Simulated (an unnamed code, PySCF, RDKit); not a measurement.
H2O (SMILES O) and CH4O (SMILES CO) are pulled apart as rigid monomers along the line of their centres of mass, from the B3LYP-D3(BJ)/def2-TZVP minimum. Starting geometry (charge 0, multiplicity 1):
```xyz
9

O     -0.114     0.048    -0.310
H      0.660    -0.162    -0.840
H      0.098    -0.257     0.589
C      0.222     0.759     3.049
O      0.355    -0.531     2.446
H     -0.766     1.190     2.866
H      0.970     1.397     2.585
H      0.410     0.715     4.125
H     -0.311    -1.120     2.815
```

Interaction energies with rigid monomers; basis-set methods are counterpoise corrected unless marked otherwise.

Correlated levels freeze the cores. Rows in 6-311+G** carry no dispersion term and start afresh at each structure.

Programs: unnamed code; PySCF for 6-311+G** rows; RDKit for the force fields. Each number belongs to the level named beside it.

```tsv
H3···O5 (Å)	UFF (kcal/mol)	r2SCAN/def2-TZVPPD (kcal/mol)	B3LYP/6-311+G** (no counterpoise) (kcal/mol)	wB97X-V/def2-TZVPPD (kcal/mol)	SCS-MP2/aug-cc-pVDZ (kcal/mol)
1.71	86.63	[?]	-5.17	-4.89	-3.18
1.89	23.65	-5.75	-6.00	-5.68	-4.50
2.18	3.47	-4.98	-5.36	-5.08	-4.42
2.64	-0.24	-3.10	[?]	-3.30	-3.02
3.40	-0.22	-1.38	-1.59	-1.52	-1.45
```

**Question.** Complete the blanks.

**Answer.** 
- 2.64, B3LYP/6-311+G** (no counterpoise) (kcal/mol): -3.45
- 1.71, r2SCAN/def2-TZVPPD (kcal/mol): -5.18
